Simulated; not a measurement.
CHF₃, triplet, at the geometry of the source list (a higher spin typed on purpose: for a closed-shell molecule this is an excited state). Base run: HF/def2-SVP.

The input:
Input:
```yaml
crystal:
  periodic: [false, false, false]
  atoms:
    - {symbol: F, position_ang: [1.09170000, -0.61180000, -0.38280000]}
    - {symbol: C, position_ang: [0.00120000, 0.00460000, 0.05840000]}
    - {symbol: F, position_ang: [-1.06050000, -0.69170000, -0.33100000]}
    - {symbol: F, position_ang: [-0.05690000, 1.20690000, -0.50290000]}
    - {symbol: H, position_ang: [0.02450000, 0.09200000, 1.15840000]}
basis:
  gaussian:
    orbitals: def2-SVP
hamiltonian:
  xc: hf
magnetization: {spin_polarized: true, initial_magnetization: 2}
```

The base run was repeated with changes; each row names its change, and settings that it needs were set with it.

```tsv
change	ΔE vs base (kcal/mol)	<S^2>
base	0.000	2.008
charge = 2; multiplicity = 3; reference = restricted open-shell	591.0	2.000
charge = -1; multiplicity = 2; reference = restricted open-shell	-155.4	0.750
charge = 1; multiplicity = 2	74.3	0.760
charge = 0; multiplicity = 1	-266.6	0.000
charge = 0; multiplicity = 7; reference = restricted open-shell	603.8	12.000
charge = 1; multiplicity = 4; reference = restricted open-shell	364.6	3.750
reference = restricted open-shell	2.36	2.000
charge = 1; multiplicity = 4	356.3	3.766
charge = 0; multiplicity = 5; reference = restricted open-shell	308.8	6.000
charge = 0; multiplicity = 7	594.3	12.016
charge = 0; multiplicity = 5	302.8	6.013
charge = -1; multiplicity = 2	-156.2	0.753
charge = 2; multiplicity = 3	584.0	2.018
```

All states are at the same geometry, so the differences are vertical. Another spin state of an ion may lie lower. Anions depend strongly on diffuse functions, and one that lies above the neutral species isn't bound at this level. A row whose <S^2> is well above S(S+1) is a mixture of spin states.
